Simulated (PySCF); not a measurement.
# SiH2 (SMILES [SiH2]) at CCSDT(Q)/SBKJC (core potential)

What is the energy change on altering one bond length of SiH2 at CCSDT(Q)/SBKJC (core potential)? 

Program for the calculation: PySCF 2.14.0.

8 further runs of the same task are left out: 8 set aside as unsound or not needed.

## (1) The molecule

The species is SiH2 (3 atoms), meant as a singlet with charge 0. SMILES: `[SiH2]`. Geometry: relaxed at PBE0-D4/def2-TZVP.

Bond lengths: Si1–H2 1.525 Å, Si1–H3 1.525 Å. Angles: H2–Si1–H3 91.2°.

## (2) The energy at CCSDT(Q)/SBKJC (core potential)

Input file start.xyz:

```xyz
3

Si    -0.491200     0.468600    -0.213600
H      0.840300     0.578600     0.522500
H     -0.349100    -1.047200    -0.308900
```

Input file job.py:

```python
# [SiH2]
from pyscf import gto, cc

system = gto.M(
    atom='start.xyz',
    charge=0,
    basis='sbkjc',
    verbose=3,
    ecp={'Si': 'sbkjc'},
    max_memory=1860,
)

mf = system.RHF()
mf.conv_tol = 1e-10
mf.kernel()
if not mf.converged:
    mf = mf.newton().run(mf.mo_coeff, mf.mo_occ)

mycc = cc.CCSDT(mf)
mycc.kernel()
e_bracket, e_q = mycc.ccsdt_q()
e_tot = mycc.e_tot + e_q
print(f'total energy: {e_tot:.8f} hartree')
```

Launch:

```console
OMP_NUM_THREADS=1 python job.py
```

The log of the run:

```text
converged SCF energy = -4.79782724521946
_make_eris_incore_RCCSDT

WARN: A large `blksize` is being used, which may cause large memory consumption
      for storing contraction intermediates. If memory is sufficient, consider using
      `pyscf.cc.rccsdt_highm.RCCSDT` instead.

WARN: A large `blksize_oovv` is being used, which may cause large memory consumption
      for storing contraction intermediates. If memory is sufficient, consider using
      `pyscf.cc.rccsdt_highm.RCCSDT` instead.

WARN: A large `blksize_oooo` is being used, which may cause large memory consumption
      for storing contraction intermediates. If memory is sufficient, consider using
      `pyscf.cc.rccsdt_highm.RCCSDT` instead.

RCCSDT converged
E(RCCSDT) = -4.8572420205192   E_corr = -0.05941477529973895
E_corr(same-spin) = -0.00177603381650418
E_corr(oppo-spin) = -0.0576387414832348
_make_eris_incore_RCCSDT
total energy: -4.85729122 hartree
```

It took 0.68 s on 1 thread of Arm Neoverse V2, shared host; peak memory 0.12 GiB.

## (3) The distorted shape

Input file input.py:

```python
from pyscf import gto, cc

mol = gto.M(
    atom='''
Si  -0.604883   1.681273  -0.137358
H    0.726617   1.791273   0.598742
H   -0.349100  -1.047200  -0.308900
''',
    max_memory=1860,
    verbose=3,
    basis='sbkjc',
    ecp={'Si': 'sbkjc'},
)

hf = mol.RHF()
hf.conv_tol = 1e-10
hf.kernel()
if not hf.converged:
    hf = hf.newton().run(hf.mo_coeff, hf.mo_occ)

mycc = cc.CCSDT(hf)
mycc.kernel()
e_bracket, e_q = mycc.ccsdt_q()
e_final = mycc.e_tot + e_q
print('Final energy', e_final)
```

Launch:

```console
OMP_NUM_THREADS=1 python input.py
```

The log of the run:

```text
converged SCF energy = -4.68531075055885
_make_eris_incore_RCCSDT

WARN: A large `blksize` is being used, which may cause large memory consumption
      for storing contraction intermediates. If memory is sufficient, consider using
      `pyscf.cc.rccsdt_highm.RCCSDT` instead.

WARN: A large `blksize_oovv` is being used, which may cause large memory consumption
      for storing contraction intermediates. If memory is sufficient, consider using
      `pyscf.cc.rccsdt_highm.RCCSDT` instead.

WARN: A large `blksize_oooo` is being used, which may cause large memory consumption
      for storing contraction intermediates. If memory is sufficient, consider using
      `pyscf.cc.rccsdt_highm.RCCSDT` instead.

RCCSDT converged
E(RCCSDT) = -4.786579178212701   E_corr = -0.1012684276538545
E_corr(same-spin) = -0.00188767301090819
E_corr(oppo-spin) = -0.0993807546429463
_make_eris_incore_RCCSDT
Final energy -4.786638119920803
```

Run time: 0.72 s. Hardware: 1 thread of Arm Neoverse V2, shared host; peak memory 0.12 GiB.

## (4) Outcome

Level: CCSDT(Q)/SBKJC (core potential).

| quantity | value |
| --- | --- |
| first shape: total energy | -4.85729 Eh |
| first shape: dipole moment (Hartree–Fock density) | 1.11 D |
| first shape: HOMO energy (Hartree–Fock orbitals) | -9.05 eV |
| first shape: LUMO energy (Hartree–Fock orbitals) | -0.05 eV |
| first shape: HOMO–LUMO gap (Hartree–Fock orbitals) | 8.99 eV |
| first shape: correlation energy | -59.5 mEh |
| first shape: T1 diagnostic | 0.011 |
| distorted shape: total energy | -4.78664 Eh |
| distorted shape: dipole moment (Hartree–Fock density) | 2.60 D |
| distorted shape: HOMO energy (Hartree–Fock orbitals) | -8.06 eV |
| distorted shape: LUMO energy (Hartree–Fock orbitals) | -0.70 eV |
| distorted shape: HOMO–LUMO gap (Hartree–Fock orbitals) | 7.36 eV |
| distorted shape: correlation energy | -101.3 mEh |
| distorted shape: T1 diagnostic | 0.040 |
| energy change with the Si1–H3 bond stretched from 1.525 to 2.746 Å | 1.923 eV |

In words: With the Si1–H3 bond stretched from 1.525 to 2.746 Å the energy rises by 1.92 eV (44 kcal/mol). The first shape isn't relaxed at this level, so the change isn't measured from a minimum. The T1 diagnostic (distorted shape) of 0.040 is above the customary mark for such species, so a single reference may not serve. Mulliken charges (distorted shape) of the mean-field density run from -0.19 on H2 to +0.33 on Si1; they depend strongly on the basis.
